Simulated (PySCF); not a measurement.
One molecule, one basis, several functionals.

C4H3F.
Bonds: F1–C2, C2–C3 (double), C3–C4, C4–C5 (double), C3–C5. Hydrogens: H6 on C2; H7 on C4; H8 on C5.

PySCF, def2-SVPD basis, density fitting, gas phase, PBE0-D3(BJ)/def2-SVP geometry; singlet excitations by full TDDFT with frozen cores, triplets by Tamm–Dancoff TDDFT and ionisation energies by ΔSCF, from the lowest of the holes tried. One functional is left out:

```tsv
functional	exact exchange (%)	HOMO energy (eV)	LUMO energy (eV)	lowest singlet excitation (eV)	lowest triplet excitation (eV)	dipole moment (D)	mean polarisability (au)	vertical ionisation energy (eV)
LDA	0	-5.06	-2.20	3.20	2.60	3.118	47.7	8.50
PBE	0	-4.86	-1.94	3.24	2.54	3.070	47.5	8.21
B3LYP	20	-5.78	-1.11	3.78	2.91	3.242	46.9	8.26
BHandHLYP	50	-6.94	0.28	4.50	3.27	3.420	45.9	8.08
```

Task: Predict the row of PBE0 (25 % exact exchange) by straight lines through the other rows, and check it.

Result: 
```
                       property   line  computed  computed − line  B3LYP (20 %), for comparison
               HOMO energy (eV)  -5.96     -5.97            -0.01                         -5.78
               LUMO energy (eV)  -0.89     -0.85            +0.04                         -1.11
 lowest singlet excitation (eV)   3.87      3.94            +0.07                          3.78
 lowest triplet excitation (eV)   2.94      2.96            +0.02                          2.91
              dipole moment (D)  3.262     3.231           -0.031                         3.242
       mean polarisability (au)   46.7      46.3             -0.4                          46.9
vertical ionisation energy (eV)   8.22      8.22             0.00                          8.26
```

Task: Which of these properties follows the share of exact exchange most closely, and which least?

Result: Most closely the lowest singlet excitation, least the vertical ionisation energy; the correlations over the tabulated rows are lowest singlet excitation 0.999, HOMO energy -0.996, LUMO energy 0.995, mean polarisability -0.995, lowest triplet excitation 0.993, dipole moment 0.991, vertical ionisation energy -0.737. The lowest singlet excitation moves by +0.257 eV for every 10 %. Functionals with the same share still differ in their other parts: at 0 % LDA and PBE differ by 0.04 eV in it.

Wall-clock times with 8 atoms in the input: TDDFT PBE0/def2-SVPD, 13 s; TDDFT BHandHLYP/def2-SVPD, 13 s; TDDFT B3LYP/def2-SVPD, 13 s; TDDFT LDA/def2-SVPD, 19 s; TDDFT PBE/def2-SVPD, 26 s. They ran on one thread of Arm Neoverse V1. The times give a sense of scale, and aren't a controlled comparison. The hosts were shared with other jobs, which can slow a run.
